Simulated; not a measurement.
# CH4Si: composite energy at a relaxed geometry in Python

Wanted for CH4Si: a composite energy at a relaxed geometry. SMILES: C[SiH].

Computed with an electronic-structure code, driven from Python. The levels of theory stand in the script.

### 1 The system

Bond lengths: C1–Si2 1.902 Å, C1–H3 1.088 Å, C1–H4 1.085 Å, C1–H5 1.088 Å, Si2–H6 1.455 Å. Angles: C1–Si2–H6 120.1°, Si2–C1–H3 110.6°, Si2–C1–H4 111.2°, Si2–C1–H5 110.7°, H3–C1–H4 108.1°, H3–C1–H5 108.1°, H4–C1–H5 108.1°.

The script holds or builds the structure itself.

### 2 Script

File composite_ch4si.py:

```python
"""Relax CH4Si cheaply, then refine its energy."""

import itertools

import dft
from ase.data import atomic_numbers, covalent_radii
import numpy as np

GEOMETRY = """
C    -0.14285   -0.38469   -0.43893
Si    0.76864    0.34350    1.06294
H    -1.19993   -0.51693   -0.21789
H     0.26747   -1.35059   -0.71579
H    -0.05776    0.27762   -1.29798
H     0.36443    1.63110    1.60766
"""

geometry = dft.Crystal.molecule()
for line in GEOMETRY.strip().splitlines():
    symbol, *xyz = line.split()
    geometry = geometry.atom(symbol, [float(v) for v in xyz])

job = geometry.calculation()
job = job.basis(gaussian="def2-SVP")
job = job.functional("b3lyp")
symbols = [site.symbol for site in geometry.cartesian_sites]
start = np.array([site.position_ang for site in geometry.cartesian_sites], dtype=float)
rep = job.relax(force_tolerance=0.01).run(threads=1).report
end = np.array(rep["positions_ang"])
# pairs closer than 1.2 times the sum of covalent radii, before or after
radius = [covalent_radii[atomic_numbers[s]] for s in symbols]
span = lambda where, i, j: np.linalg.norm(where[i] - where[j])
bonded = [(i, j) for i, j in itertools.combinations(range(len(symbols)), 2) if min(span(start, i, j), span(end, i, j)) < 1.2 * (radius[i] + radius[j])]
print("pair        before    after (A)")
for i, j in bonded:
    print(f"{symbols[i]}{i}-{symbols[j]}{j}".ljust(10), f"{span(start, i, j):8.4f} {span(end, i, j):8.4f}")

minimum = dft.Crystal.molecule()
for symbol, place in zip(symbols, end):
    minimum = minimum.atom(symbol, place.tolist())
at_minimum = minimum.calculation()
# MP2 extrapolated to the basis limit, plus the small-basis difference CCSD(T) - MP2
level = lambda method, basis: at_minimum.basis(gaussian=basis).correlation(method).run(threads=1).report
small, large, cluster = level("mp2", "cc-pVDZ"), level("mp2", "cc-pVTZ"), level("ccsd_t", "cc-pVDZ")
corr = lambda each: (each["free_energy_ev"] - each["reference_energy_ev"]) / 27.211386246
mp2_limit = (27 * corr(large) - 8 * corr(small)) / 19
pieces = {"HF / cc-pVTZ": large["reference_energy_ev"] / 27.211386246, "MP2 correlation, DZ-TZ limit": mp2_limit, "CCSD(T) - MP2 / cc-pVDZ": corr(cluster) - corr(small)}
for name, value in pieces.items():
    print(f"{name:32s} {value:14.6f} Ha")
print(f"{'sum':32s} {sum(pieces.values()):14.6f} Ha")
print("T1 diagnostic", round(cluster["correlation"]["coupled_cluster"]["t1_diagnostic"], 4))
```

### 3 What the engine is handed

The package turns the script's settings into the engine's input (first run):

```yaml
crystal:
  periodic: [false, false, false]
  atoms:
    - { symbol: C, position_ang: [-0.14285, -0.38469, -0.43893] }
    - { symbol: Si, position_ang: [0.76864, 0.3435, 1.06294] }
    - { symbol: H, position_ang: [-1.19993, -0.51693, -0.21789] }
    - { symbol: H, position_ang: [0.26747, -1.35059, -0.71579] }
    - { symbol: H, position_ang: [-0.05776, 0.27762, -1.29798] }
    - { symbol: H, position_ang: [0.36443, 1.6311, 1.60766] }
basis:
  gaussian:
    orbitals: def2-SVP
hamiltonian:
  xc: b3lyp
relax:
  f_tol: 0.01
```

### 4 Launch

Launch:

```
$ python composite_ch4si.py
```

The program printed:

```text
pair        before    after (A)
C0-Si1       1.9018   1.9131
C0-H2        1.0880   1.1069
C0-H3        1.0853   1.1007
C0-H4        1.0881   1.1068
Si1-H5       1.4553   1.5383
HF / cc-pVTZ                        -329.091066 Ha
MP2 correlation, DZ-TZ limit          -0.308772 Ha
CCSD(T) - MP2 / cc-pVDZ               -0.047085 Ha
sum                                 -329.446923 Ha
T1 diagnostic 0.0117
```

Wall time 12 s (1 thread of Arm Neoverse V1, shared host); peak memory 0.23 GiB.

### 5 How the relaxation of run 0 went

Relaxation path:

| step | energy from step 1 (eV) | largest force component (eV/Å) |
| --- | --- | --- |
| 1 | 0.0000 | 2.3633 |
| 2 | -0.4738 | 0.3157 |
| 3 | -0.5254 | 0.3112 |
| 4 | -0.5103 | 0.5797 |
| 5 | -0.5401 | 0.0698 |
| 6 | -0.5411 | 0.1044 |
| 7 | -0.5419 | 0.0077 |

Step 1 is the start. Step 4 was tried and not accepted.

Before: Bond lengths: C1–Si2 1.902 Å, C1–H3 1.088 Å, C1–H4 1.085 Å, C1–H5 1.088 Å, Si2–H6 1.455 Å. Angles: C1–Si2–H6 120.1°, Si2–C1–H3 110.6°, Si2–C1–H4 111.2°, Si2–C1–H5 110.7°, H3–C1–H4 108.1°, H3–C1–H5 108.1°, H4–C1–H5 108.1°.

After: Bond lengths: C1–Si2 1.913 Å, C1–H3 1.107 Å, C1–H4 1.101 Å, C1–H5 1.107 Å, Si2–H6 1.538 Å. Angles: C1–Si2–H6 94.4°, Si2–C1–H3 109.9°, Si2–C1–H4 113.7°, Si2–C1–H5 109.9°, H3–C1–H4 108.7°, H3–C1–H5 105.5°, H4–C1–H5 108.8°.

Run 0 is this relaxation; the runs after it count from 1.

### 6 The engine's runs

The 3 runs, in the order started:

| run | basis | method | energy (eV) | iterations in all | CPU time (s) |
| --- | --- | --- | --- | --- | --- |
| 1 | cc-pVDZ | mp2 | -8960.6780 | 15 | 0.34 |
| 2 | cc-pVTZ | mp2 | -8962.8138 | 16 | 1.3 |
| 3 | cc-pVDZ | ccsd_t | -8961.9592 | 20 | 0.7 |

### 7 Results

| quantity | value |
| --- | --- |
| T1 diagnostic | 0.0117 |
| composite energy | -329.446923 Ha |
| runs compared | 3 |

All 3 runs converged (15 to 20 cycles). A T1 diagnostic under about 0.02 supports a single-reference treatment, as here. Run 0: After 5 moves the largest shift is 0.388 Å, of atom 6 (H). What to keep in mind:
- The sum leaves out core correlation, relativity, the Hartree-Fock basis error and zero-point energy; a DZ-TZ extrapolation is rough.
- b3lyp holds the VWN-RPA fit, as in Gaussian; the form of ORCA and Turbomole is b3lyp5.
- Inner cores stay frozen, so this is valence correlation.
- For Al to Cl the sets with a tight d function, cc-pV(X+d)Z, are usual.
- An extrapolation from small basis sets is rough.
